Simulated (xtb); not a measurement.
# GFN2-xTB run of B2H4F− (SMILES B[BH2-]F), part 2 of 2

xtb 6.7.1 later snapshot. The steps go on from the part before.

### 3 Doublet neutral B2H4F

File detailed.inp:

```
$cube
   step=0.4
$write
   density=true
   spin density=true
$end
```

File mol.xyz:

```xyz
7
start
B     -0.55749    -0.54708    -0.60660
B      0.36886     0.39223     0.43476
F      1.83371     0.21708     0.29900
H     -1.75290    -0.48823    -0.58892
H     -0.16549    -1.32412    -1.42433
H      0.11199     0.15039     1.61936
H      0.16131     1.59974     0.26674
```

On the command line:

```sh
xtb mol.xyz -u 1 --input detailed.inp > run.log 2> xtb.err
```

The log of the run:

```text
* xtb version 6.7.1
   ID    Z sym.   atoms
    1    5 B      1, 2
    2    9 F      3
    3    1 H      4-7

           -------------------------------------------------
          |                Calculation Setup                |
           -------------------------------------------------

          program call               : xtb mol.xyz -u 1 --input detailed.inp
          coordinate file            : mol.xyz
          omp threads                :                     1

           -------------------------------------------------
          |                 G F N 2 - x T B                 |
           -------------------------------------------------

      * Hamiltonian:
        H0-scaling (s, p, d)           1.850000    2.230000    2.230000
        zeta-weighting                 0.500000
      * Dispersion:
        s8                             2.700000
        a1                             0.520000
        a2                             5.000000
        s9                             5.000000
      * Repulsion:
        kExp                           1.500000    1.000000
        rExp                           1.000000
      * Coulomb:
        alpha                          2.000000
        third order                    shell-resolved
        anisotropic                    true
        a3                             3.000000
        a5                             4.000000
        cn-shift                       1.200000
        cn-exp                         4.000000
        max-rad                        5.000000

          ...................................................
          :                      SETUP                      :
          :.................................................:
          :  # basis functions                  16          :
          :  # atomic orbitals                  16          :
          :  # shells                           10          :
          :  # electrons                        17          :
          :  max. iterations                   250          :
          :  Hamiltonian                  GFN2-xTB          :
          :  restarted?                      false          :
          :  GBSA solvation                  false          :
          :  PC potential                    false          :
          :  electronic temp.          300.0000000     K    :
          :  accuracy                    1.0000000          :
          :  -> integral cutoff          0.2500000E+02      :
          :  -> integral neglect         0.1000000E-07      :
          :  -> SCF convergence          0.1000000E-05 Eh   :
          :  -> wf. convergence          0.1000000E-03 e    :
          :  Broyden damping             0.4000000          :
          :  net charge                          0          :
          :  unpaired electrons                  1          :
          ...................................................

 iter      E             dE          RMSdq      gap      omega  full diag
   1     -8.9529189 -0.895292E+01  0.117E+01    2.99       0.0  T
   2     -9.0721479 -0.119229E+00  0.846E+00    1.36       1.0  T
   3     -9.1417189 -0.695710E-01  0.541E+00    3.54       1.0  T
   4     -9.2246876 -0.829686E-01  0.174E+00    2.63       1.0  T
   5     -9.2283907 -0.370313E-02  0.984E-01    2.80       1.0  T
   6     -9.2315072 -0.311654E-02  0.413E-01    2.51       1.0  T
   7     -9.2314324  0.748219E-04  0.286E-01    2.59       1.0  T
   8     -9.2317937 -0.361301E-03  0.507E-02    2.55       1.0  T
   9     -9.2318102 -0.165136E-04  0.245E-02    2.55       1.5  T
  10     -9.2318119 -0.172079E-05  0.229E-03    2.56      16.5  T
  11     -9.2318119  0.142590E-07  0.149E-03    2.56      25.4  T
  12     -9.2318119 -0.199812E-07  0.220E-04    2.56     171.5  T
  13     -9.2318119 -0.501803E-10  0.736E-05    2.56     513.7  T

   *** convergence criteria satisfied after 13 iterations ***

         #    Occupation            Energy/Eh            Energy/eV
      -------------------------------------------------------------
         1        2.0000           -0.7581467             -20.6302
       ...           ...                  ...                  ...
         3        2.0000           -0.5110890             -13.9074
         4        2.0000           -0.4806269             -13.0785
         5        2.0000           -0.4759991             -12.9526
         6        2.0000           -0.4657562             -12.6739
         7        2.0000           -0.4543148             -12.3625
         8        2.0000           -0.4129162             -11.2360
         9        1.0000           -0.3926982             -10.6859 (HOMO)
        10                         -0.2987752              -8.1301 (LUMO)
        11                          0.0643450               1.7509
        12                          0.2057068               5.5976
        13                          0.2531139               6.8876
        14                          0.2945533               8.0152
       ...                                ...                  ...
        16                          0.4124157              11.2224
      -------------------------------------------------------------
                  HL-Gap            0.0939230 Eh            2.5558 eV
             Fermi-level           -0.3742720 Eh          -10.1845 eV

 SCC (total)                   0 d,  0 h,  0 min,  0.004 sec
 SCC setup                      ...        0 min,  0.000 sec (  2.583%)
 Dispersion                     ...        0 min,  0.000 sec (  0.990%)
 classical contributions        ...        0 min,  0.000 sec (  0.246%)
 integral evaluation            ...        0 min,  0.000 sec (  8.827%)
 iterations                     ...        0 min,  0.002 sec ( 64.352%)
 molecular gradient             ...        0 min,  0.001 sec ( 19.780%)
 printout                       ...        0 min,  0.000 sec (  2.799%)

         :::::::::::::::::::::::::::::::::::::::::::::::::::::
         ::                     SUMMARY                     ::
         :::::::::::::::::::::::::::::::::::::::::::::::::::::
         :: total energy              -9.189018284407 Eh    ::
         :: gradient norm              0.072346152268 Eh/a0 ::
         :: HOMO-LUMO gap              2.555774615076 eV    ::
         ::.................................................::
         :: SCC energy                -9.231811622957 Eh    ::
         :: -> isotropic ES            0.052228875581 Eh    ::
         :: -> anisotropic ES          0.002647409860 Eh    ::
         :: -> anisotropic XC          0.000541734607 Eh    ::
         :: -> dispersion             -0.001887086510 Eh    ::
         :: repulsion energy           0.042793338550 Eh    ::
         :: add. restraining           0.000000000000 Eh    ::
         :: total charge              -0.000000000000 e     ::
         :::::::::::::::::::::::::::::::::::::::::::::::::::::

           -------------------------------------------------
          |                Property Printout                |
           -------------------------------------------------

    * Orbital Energies and Occupations

         #    Occupation            Energy/Eh            Energy/eV
      -------------------------------------------------------------
         1        2.0000           -0.7581467             -20.6302
         2        2.0000           -0.5308448             -14.4450
         3        2.0000           -0.5110890             -13.9074
         4        2.0000           -0.4806269             -13.0785
         5        2.0000           -0.4759991             -12.9526
         6        2.0000           -0.4657562             -12.6739
         7        2.0000           -0.4543148             -12.3625
         8        2.0000           -0.4129162             -11.2360
         9        1.0000           -0.3926982             -10.6859 (HOMO)
        10                         -0.2987752              -8.1301 (LUMO)
        11                          0.0643450               1.7509
        12                          0.2057068               5.5976
        13                          0.2531139               6.8876
        14                          0.2945533               8.0152
        15                          0.3222062               8.7677
        16                          0.4124157              11.2224
      -------------------------------------------------------------
                  HL-Gap            0.0939230 Eh            2.5558 eV
             Fermi-level           -0.3742720 Eh          -10.1845 eV

     #   Z          covCN         q      C6AA      α(0)
     1   5          2.812     0.244    17.654     7.020
     2   5          3.474     0.239    17.728     7.004
     3   9          0.714    -0.313    12.480     4.172
     4   1          0.928    -0.059     4.327     3.253
     5   1          0.929    -0.041     3.868     3.075
     6   1          0.904    -0.035     3.753     3.031
     7   1          0.903    -0.035     3.751     3.030

 Mol. C6AA /au·bohr⁶  :        388.630110
 Mol. C8AA /au·bohr⁸  :       8945.695589
 Mol. α(0) /au        :         30.584071

Wiberg/Mayer (AO) data.
largest (>0.10) Wiberg bond orders for each atom

 ---------------------------------------------------------------------------
     #   Z sym  total        # sym  WBO       # sym  WBO       # sym  WBO
 ---------------------------------------------------------------------------
     1   5      3.035 --     4      0.977     5      0.976     2      0.754
                             7      0.115     6      0.115
     2   5      3.399 --     3      0.931     6      0.850     7      0.849
                             1      0.754
     3   9      1.086 --     2      0.931
     4   1      0.996 --     1      0.977
     5   1      0.998 --     1      0.976
     6   1      0.995 --     2      0.850     1      0.115
     7   1      0.995 --     2      0.849     1      0.115
 ---------------------------------------------------------------------------

Topologies differ in total number of bonds
Writing topology from bond orders to xtbtopo.mol

molecular dipole:
                 x           y           z       tot (Debye)
 q only:       -0.983      -0.162      -0.209
   full:       -0.911      -0.169      -0.214       2.418
molecular quadrupole (traceless):
                xx          xy          yy          xz          yz          zz
 q only:       -3.725      -0.455       1.889      -0.694      -0.085       1.836
  q+dip:       -4.722      -0.379       2.335      -0.638       0.651       2.387
   full:       -4.976      -0.253       2.536      -0.560      -0.477       2.439

 cube_pthr     :   0.050
 cube_step     :   0.400
 cube_boundoffset     :   3.000
 non-zero P (%):  40.441   nmat:      55
 Grid Boundaries (x y z) :
   6.4652096919777478        6.0230704706003033        6.0601468971653567
  -6.3125009238471694       -5.5022241561324172       -5.6915936110806324
 Total # of points       27840
 writing spindensity.cub
 N    (numint) :  0.716
cpu  time for cube

 cube_pthr     :   0.050
 cube_step     :   0.400
 cube_boundoffset     :   3.000
 non-zero P (%):  62.500   nmat:      85
 Grid Boundaries (x y z) :
   6.4652096919777478        6.0230704706003033        6.0601468971653567
  -6.3125009238471694       -5.5022241561324172       -5.6915936110806324
 Total # of points       27840
 writing density.cub
 N    (numint) : 12.201
cpu  time for cube

           -------------------------------------------------
          | TOTAL ENERGY               -9.189018284407 Eh   |
          | GRADIENT NORM               0.072346152268 Eh/α |
          | HOMO-LUMO GAP               2.555774615076 eV   |
           -------------------------------------------------

------------------------------------------------------------------------
------------------------------------------------------------------------
 total:
 * wall-time:     0 d,  0 h,  0 min,  0.462 sec
 *  cpu-time:     0 d,  0 h,  0 min,  0.456 sec
 * ratio c/w:     0.987 speedup
 SCF:
 * wall-time:     0 d,  0 h,  0 min,  0.004 sec
 *  cpu-time:     0 d,  0 h,  0 min,  0.004 sec
 * ratio c/w:     1.000 speedup
```

Standard error:

```text
normal termination of xtb
```

Run time: 0.48 s. Hardware: 1 thread of Arm Neoverse N1, shared host.

Atomic charges (e):

| atom | Mulliken |
| --- | --- |
| B1 | +0.244 |
| B2 | +0.239 |
| F3 | -0.313 |
| H4 | -0.059 |
| H5 | -0.041 |
| H6 | -0.035 |
| H7 | -0.035 |

### 4 Results

This closing draws on all 2 parts.

Level: GFN2-xTB.

| quantity | value |
| --- | --- |
| singlet B2H4F−: total energy | -9.44871 Eh |
| singlet B2H4F−: HOMO energy | -3.47 eV |
| singlet B2H4F−: LUMO energy | -0.91 eV |
| singlet B2H4F−: HOMO–LUMO gap | 2.57 eV |
| singlet B2H4F−: dispersion energy | -9.70 kJ/mol |
| singlet B2H4F−: mean polarisability (D4 model) | 41.4 bohr³ |
| doublet neutral B2H4F: total energy | -9.18902 Eh |
| doublet neutral B2H4F: dipole moment | 2.42 D |
| doublet neutral B2H4F: HOMO energy (partly filled) | -10.69 eV |
| doublet neutral B2H4F: LUMO energy | -8.13 eV |
| doublet neutral B2H4F: dispersion energy | -4.95 kJ/mol |
| doublet neutral B2H4F: mean polarisability (D4 model) | 30.6 bohr³ |
| vertical detachment energy (to the doublet neutral) | 7.067 eV |

**Reading.** Removing an electron at fixed nuclei costs 7.07 eV (682 kJ/mol). No empirical shift is applied, and without it xTB methods put this difference several eV too high. Mulliken charges (doublet neutral B2H4F) run from -0.31 on F3 to +0.24 on B1.
